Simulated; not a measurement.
Job for the program: R-CCSD(T)/aug-cc-pVDZ on CH4 (SMILES C) with ghost functions, monomers drawn apart or pushed together.

Input:
```yaml
crystal:
  periodic: [false, false, false]
  atoms:
    - {symbol: C, position_ang: [-0.02331446, -0.00315736, 0.11219479]}
    - {symbol: H, position_ang: [-0.92380223, -0.61666894, 0.13498743]}
    - {symbol: H, position_ang: [0.61089034, -0.24874705, 0.96280025]}
    - {symbol: H, position_ang: [0.51752227, -0.19591626, -0.81338865]}
    - {symbol: H, position_ang: [-0.30088969, 1.05004129, 0.15171320]}
basis:
  gaussian:
    orbitals: aug-cc-pVDZ
    ghost_atoms:
      - {symbol: C, position_ang: [-0.22228136, 0.05252111, 4.17901497]}
      - {symbol: O, position_ang: [0.88242663, -0.36740973, 3.97401360]}
      - {symbol: H, position_ang: [-0.61234307, 0.19632631, 5.20498447]}
      - {symbol: H, position_ang: [-0.90948747, 0.31849334, 3.35359815]}
magnetization: {spin_polarized: false}
correlation: {method: ccsd_t, electrons: outside_noble_gas}
scf: {lower_state_search: off}
```

The log:

```
WARN dft: RAYON_NUM_THREADS=1 ignored (pool sized by the plan → 1); use --threads N
Functional definition: HF
these checks for a lower state are left out or cut short: stability, starts, cluster_reference, orbital_swaps, neighbouring_geometries, increment
integrals: 0.19 GiB planned
994 factors; integrals over basis functions are off by at most 1.0e-3 eV
mean field: 0.19 GiB planned
mean field evaluation 1: about -1092.4828 eV, gradient 2.4e1 eV
mean field evaluation 2: about -1092.4828 eV, gradient 2.4e1 eV
mean field evaluation 4: about -1093.8794 eV, gradient 1.5e0 eV
mean field evaluation 8: about -1093.8910 eV, gradient 1.9e-4 eV
mean field -1093.89098029 eV, -40.1997520597 hartree, gradient 9.1e-7 eV, S^2 0.000000; 0 other end points of the search recorded, 0 dependent functions left out
1 core orbitals not correlated
reference -1093.89098029 eV, -40.1997520597 hartree; 4, 4 occupied and 118, 118 virtual orbitals, 994 factors
second order -4.57497203 eV of doubles, -0.00000000 eV of singles
coupled cluster: 0.69 GiB planned
cycle   1  -5.04892522 eV  change   -4.7e-1 eV  update   4.2e-2
cycle   2  -5.19865508 eV  change   -1.5e-1 eV  update   1.3e-2
cycle   3  -5.20958963 eV  change   -1.1e-2 eV  update   3.0e-3
cycle   4  -5.20984748 eV  change   -2.6e-4 eV  update   8.0e-4
cycle   5  -5.20983568 eV  change    1.2e-5 eV  update   2.0e-4
cycle   6  -5.20986995 eV  change   -3.4e-5 eV  update   5.8e-5
cycle   7  -5.20988628 eV  change   -1.6e-5 eV  update   1.4e-5
cycle   8  -5.20989073 eV  change   -4.5e-6 eV  update   3.9e-6
perturbative correction -0.12280540 eV, -0.0045130151 hartree
Total energy: -1099.22367642 eV, -40.3957250277 hartree
Checks for a lower state left out: stability, starts, cluster_reference, orbital_swaps, neighbouring_geometries, increment
```

The run converged.

Cost: about 7 core-seconds (a rough figure).
